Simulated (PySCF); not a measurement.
Substituent effects on chemical shifts

Parent skeleton `[BH2:1][CH3:2]`; one hydrogen on atom 1 is replaced by X. Hydrogens on one atom are averaged.

In vacuum, non-relativistic, rapidly exchanging positions averaged, one conformer. PBE0-D3(BJ)/def2-SVP geometry; GIAO PBE0/pcSseg-1 shieldings; PySCF 2.14.0 with density-fitted response routines.

δ = σ(ref) − σ, references computed at the same level: 11B vs BF3·OEt2; TMS for 13C and 1H.

Parent (X = H): B1 90.2, C2 19.0, H(B1) 7.82, H(C2) 1.38 ppm. Effects are Δδ = δ(X) − δ(H), positive for deshielding.

Question: Order these by the shift of C2, most shielded first.
A. X = CF=CF2
B. X = isopropenyl
C. X = OCHF2
D. X = cPr
E. X = N-pyrrolidinyl
F. X = CH2SiH3

Answer: E (-16.1 ppm), C (-12.9 ppm), A (-10.6 ppm), B (-6.5 ppm), D (-4.4 ppm), F (-2.5 ppm).

Question: Order these by the shift of H(B1), most shielded first.
A. X = N-pyrrolyl
B. X = CH2SiH3
C. X = cPr
D. X = isopropenyl
E. X = CH2CF3
F. X = N-pyrrolidinyl

Answer: F (-2.47 ppm), A (-1.86 ppm), C (-1.62 ppm), D (-1.08 ppm), B (-0.54 ppm), E (-0.13 ppm).

Question: Order these by the shift of H(C2), most shielded first.
A. X = OCHF2
B. X = N-pyrrolyl
C. X = CH2SiH3
D. X = N-pyrrolidinyl
E. X = OC2H5

Answer: D (-1.04 ppm), E (-0.91 ppm), A (-0.70 ppm), B (-0.44 ppm), C (-0.31 ppm).

Timing: 10 timed runs behind this (PBE0/pcSseg-1 NMR shielding; inputs of 7 to 19 atoms) took 2.1 to 42 s of wall time each (median 13 s), on one thread of various Arm Neoverse and Intel Xeon processors. The hosts were shared, so the times are rough.
